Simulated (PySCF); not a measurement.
Removing an electron from chloroketene

Chloroketene, C2HClO.
SMILES with atom numbers: `[O:1]=[C:2]=[CH:3][Cl:4]` (hydrogens: H5 on C3)

Geometry (PBE0-D3(BJ)/def2-SVP, Å), atoms numbered from 1 in this order:
```xyz
5
C2HClO angstrom
O      1.967   -0.347   -0.255
C      0.842   -0.092   -0.124
C     -0.435    0.209    0.021
Cl    -1.582   -0.993    0.497
H     -0.781    1.228   -0.156
```

Level: PBE0/def2-SVPD (PySCF). Frontier orbitals with their largest atomic shares (Löwdin; up to four atoms above 4 %):

```json
{"orbital": "HOMO−3", "ε (eV)": "-12.34", "main atoms": "O1 40 %, Cl4 25 %, C3 15 %, C2 15 %"}
{"orbital": "HOMO−2", "ε (eV)": "-10.57", "main atoms": "Cl4 65 %, C3 20 %, O1 8 %, C2 6 %"}
{"orbital": "HOMO−1", "ε (eV)": "-9.52", "main atoms": "Cl4 82 %, C3 12 %"}
{"orbital": "HOMO", "ε (eV)": "-7.06", "main atoms": "?"}
{"orbital": "LUMO", "ε (eV)": "-2.22", "main atoms": "C2 36 %, O1 29 %, Cl4 18 %, C3 14 %"}
{"orbital": "LUMO+1", "ε (eV)": "0.37", "main atoms": "C2 32 %, Cl4 27 %, C3 17 %, H5 13 %"}
{"orbital": "LUMO+2", "ε (eV)": "0.92", "main atoms": "C2 32 %, C3 30 %, O1 22 %, Cl4 10 %"}
```

Problem. What vertical ionisation energy does ΔSCF give, and how far is −ε(HOMO) from it?

Solution. ΔSCF: 9.44 eV (911 kJ/mol; threshold wavelength 131 nm); ⟨S²⟩ of the doublet left behind is 0.756, against 0.75 for a pure doublet. −ε(HOMO) is 7.06 eV, 2.38 eV below it. In exact Kohn–Sham theory the two would be equal; PBE0 (global hybrid, 25 % exact exchange) falls short of its own ΔSCF value by 25 %.

Problem. On which atoms does the HOMO lie?

Solution. C3 (outer carbon of cumulated double bonds) 34 %, Cl4 (vinyl chlorine) 27 %, C2 (central carbon of a ketene) 18 %, O1 (oxygen bonded to C) 18 %, so no atom holds as much as 40 %. The HOMO−1 lies 2.46 eV lower.

Problem. And the vertical electron affinity, the fundamental gap, Mulliken's electronegativity and the hardness (with the factor ½)?

Solution. EA = 0.01 eV by ΔSCF (−ε(LUMO) = 2.22 eV). IE − EA = 9.43 eV against an orbital gap of 4.84 eV; (IE + EA)/2 = 4.72 eV; (IE − EA)/2 = 4.71 eV. Parr's electrophilicity index (IE + EA)²/[8(IE − EA)] is 1.18 eV.

Problem. How many of the 10 lowest singlet excitations (vertical TDDFT, same level) lie below the ionisation energy?

Solution. All 10; they run from 2.86 to 8.55 eV.

Problem. What total energies stand behind the ΔSCF value?

Solution. E(N) = -611.61944 Eh and E(N − 1) = -611.27246 Eh at the same geometry, 0.34698 Eh apart. With one more electron, E(N + 1) = -611.61967 Eh.

Problem. What kinetic energy would electrons from this vertical process carry with He I light (21.218 eV)?

Solution. 21.22 − 9.44 = 11.78 eV.

Isolated species at its PBE0-D3(BJ)/def2-SVP geometry, gas phase.

Run time: the TDDFT PBE0/def2-SVPD run behind this (5 atoms in its input) needed 11 s of wall time on one thread (processor not recorded).
